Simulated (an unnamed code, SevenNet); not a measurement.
Elastic constant C12 (GPa) of 34 elemental metals, computed with the machine-learned potential SevenNet-l3i5 (trained on PBE and PBE+U data) and with PBE in the unnamed code (PAW). The set holds measured phases with no doubt noted on the run or the magnetic state but for the caveats below. 5 more of the class have both values but aren't in it, for one of these reasons: built or high-temperature cells, doubts on the run or the magnetic state, unlike cells, values of zero, layered or molecular crystals. Solids without a value at one level (not run, failed, or a magnetic order lost), or held back for tests, aren't counted.

Every twentieth of the way through the set, in order of the shift (worked out from unrounded values):

| solid | SevenNet-l3i5 | PBE | shift (%) |
|---|---|---|---|
| hcp Be | 125 | 21.2 | -83 |
| hcp Zn | 73.8 | 39.0 | -47 |
| body-centred tetragonal In | 38.7 | 24.1 | -38 |
| double-hcp La | 23.0 | 15.3 | -33 |
| hcp Ru | 263 | 181 | -31 |
| hcp Ti | 111 | 82.7 | -25 |
| fcc Rh | 229 | 179 | -22 |
| hcp Mg | 29.3 | 24.2 | -17.5 |
| hcp Tc | 265 | 219 | -17.4 |
| fcc Ni | 183 | 157 | -14.3 |
| fcc Cu | 141 | 123 | -13.2 |
| hcp Lu | 32.5 | 28.9 | -11.1 |
| hcp Zr | 71.4 | 65.0 | -9.0 |
| fcc Pb | 37.3 | 35.7 | -4.4 |
| fcc Ag | 84.2 | 81.0 | -3.8 |
| fcc Au | 131 | 131 | -0.3 |
| fcc Pd | 147 | 152 | +3.4 |
| hcp Sc | 33.6 | 37.7 | +12.2 |
| fcc Sr | 7.96 | 9.82 | +23 |
| white tin (β-Sn) | 33.2 | 55.7 | +68 |
| hcp Co | 64.4 | 169 | +163 |

The shift from SevenNet-l3i5 to PBE has a median of -12.7 %, and eight in ten lie between -37 % and +21 %; PBE is the larger in 8 of 34. Each level is at its own cell, so the shift holds the change of volume too.

The unnamed code's runs of these crystals have no spin polarisation, but for bcc Fe, hcp Co, fcc Ni.

Density-functional runs with spin start from parallel moments for bcc Fe, parallel moments for hcp Co, parallel moments for fcc Ni.

Spin–orbit coupling is left out, also for the solids with elements from indium on (body-centred tetragonal In, fcc Pt, hcp Os, bcc Ba, white tin (β-Sn), double-hcp La, hcp Tl, fcc Ir, hcp Re, hcp Hf and 3 more); its size isn't shown.

Each level is taken at its own relaxed cell. The unnamed code's density-functional and Hartree–Fock values are scalar-relativistic unless marked +SOC, with PAW data made under PBE.

The unnamed code is a quantum-chemistry and plane-wave program.
